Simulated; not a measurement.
Molecule: fluoroboronic acid, sum formula H$_{2}$BO$_{2}$F, charge 0, multiplicity 1. SMILES: OB(O)F
Structure (B3LYP-D3(BJ)/def2-TZVP minimum search):
```
B
F 1 1.3381
O 1 1.3548 2 117.83
H 3 0.9623 1 113.09 2 -180.00
O 1 1.3637 2 120.52 3 180.00
H 5 0.9623 1 113.71 2 0.00
```


Quantity: enthalpy of formation at 298 K (from the atomisation energy, B3LYP-D3(BJ)/def2-TZVP harmonic zero-point and thermal terms from the program, and the atoms' enthalpies of formation in the G2/97 table, which holds older values for B and Si; no spin-orbit terms, and no core term in the frozen-core levels), in eV. Correlated levels leave the core frozen unless marked. UHF or UKS for open shells. No spin-orbit coupling. No relativistic terms. The coupled-cluster limit lacks core correlation, which all-electron functionals hold. CBS(X,Y): correlation extrapolated as X^-3; Hartree-Fock from the larger set.

```
level                                program  enthalpy of formation at 298 K (eV)
----------------------------  --------------  -----------------------------------
HF/6-31G*                            unnamed                                -2.80
HF/aug-cc-pVDZ                       unnamed                                -2.68
HF/cc-pVQZ                           unnamed                                -3.25
PBE-D3(BJ)/def2-TZVPD        unnamed + dftd3                               -11.39
r2SCAN-D4/def2-TZVPD         unnamed + dftd4                               -10.87
BHLYP/def2-TZVPD                     unnamed                                -9.36
r2SCAN0/def2-TZVPD                   unnamed                               -10.12
RI-MP2/CBS(cc-pVTZ,cc-pVQZ)          unnamed                               -12.00
CCSD(T)/aug-cc-pVTZ                  unnamed                               -10.20
CCSD(T)/CBS(cc-pVTZ,cc-pVQZ)         unnamed                               -10.83
```
